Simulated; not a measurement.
## Loss of CH4: C4H5NO → C3HNO + CH4

Species: C4H5NO `N#CCC1CO1`, singlet; C3HNO (cyanoketene) `N#CC=C=O`, singlet; CH4 (methane) `C`, singlet. 

Shapes, held fixed at every level: PBE0-D4/def2-TZVP. Flexible molecules stand in one conformer, not always the lowest. Programs: an electronic-structure code. The zero-point and thermal change to 298 K, harmonic and unscaled (PBE0-D4/def2-TZVP), is -14.7 kJ/mol.

```json
{"level": "HF/def2-SVP", "kind": "Hartree–Fock", "ΔH(298 K) (kJ/mol)": "-44.9", "less CCSD(T)/CBS estimate": "-23.6"}
{"level": "BHLYP-D4/def2-TZVPP", "kind": "global hybrid", "ΔH(298 K) (kJ/mol)": "-31.4", "less CCSD(T)/CBS estimate": "-10.1"}
{"level": "wB97M-V/def2-TZVPP", "kind": "range-separated hybrid", "ΔH(298 K) (kJ/mol)": "-25.2", "less CCSD(T)/CBS estimate": "-3.9"}
{"level": "B2PLYP/def2-TZVPP", "kind": "double hybrid", "ΔH(298 K) (kJ/mol)": "-51.0", "less CCSD(T)/CBS estimate": "-29.7"}
{"level": "MP2/def2-TZVPP", "kind": "perturbation theory", "ΔH(298 K) (kJ/mol)": "-26.7", "less CCSD(T)/CBS estimate": "-5.4"}
{"level": "CCSD/def2-TZVPP", "kind": "coupled cluster or CI", "ΔH(298 K) (kJ/mol)": "-23.0", "less CCSD(T)/CBS estimate": "-1.7"}
{"level": "CCSD(T)/CBS estimate", "kind": "coupled cluster or CI", "ΔH(298 K) (kJ/mol)": "-21.3", "less CCSD(T)/CBS estimate": "0.0"}
```

The highest level, CCSD(T)/CBS estimate, gives ΔH(298 K) = -21.3 kJ/mol; the levels span -51.0 to -21.3. The column of differences is taken from that level and isn't an error. No measured value is set beside it here. The CBS estimate extrapolates MP2 from def2-TZVPP and def2-QZVPP and adds CCSD(T) − MP2 in the triple-zeta set, cores frozen.

Timing: 18 of the runs behind this (inputs of 5 to 11 atoms) took 0.2 s to 4 min of wall time each (median 2.7 s), on 2 to 4 threads of Arm Neoverse V1 (where recorded). For example: BHLYP-D4/def2-TZVPP single point (3 runs), 0.25 to 3.4 s each; PBE0-D4/def2-TZVP vibrational analysis (3 runs), 1.7 s to 3 min each. This isn't a like-for-like benchmark. Some hosts were shared, so the times are rough. The program was a development build.
